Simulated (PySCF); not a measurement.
Isomers of C4H10S, one GFN2-xTB conformer each. Single-point energies are computed at PBE0/pcSseg-1 (PySCF, gas phase, no added dispersion term), electronic only.

Question: Rank them by PBE0/pcSseg-1 energy, lowest first (kJ/mol).
A. `[CH3:1][CH2:2][CH2:3][CH2:4][SH:5]` with C1–C2–C3–C4 -179°, C2–C3–C4–S5 -179°, C3–C4–S5–H -61°
B. `[CH3:1][CH2:2][S:3][CH2:4][CH3:5]` with C1–C2–S3–C4 -79°, C2–S3–C4–C5 -81°

Answer: A (0.0), B (5.6).

As drawn, the lower has an S–H bond, which the higher lacks. Neighbours about 10 kJ/mol apart or less (CCCCS and CCSCC) can change places with a better method, another conformer or zero-point energy. GFN2-xTB itself gives, in the same order: 0.0, 13.5. Both levels put the same isomer lowest.

Q: Which frontier levels, dipoles and rotational constants go with these structures?

A: 
| SMILES | HOMO (eV, PBE0/pcSseg-1) | LUMO (eV) | dipole (D) | A, B, C (MHz) |
| --- | --- | --- | --- | --- |
| CCCCS | -6.70 | 0.70 | 1.93 | 15950, 1335, 1279 |
| CCSCC | -6.24 | 1.29 | 1.77 | 6331, 2315, 2050 |

Run times: two timed runs behind this (PBE0/pcSseg-1 NMR shielding; inputs of 15 atoms) took 14 s of wall time each, on one thread (processor not recorded).
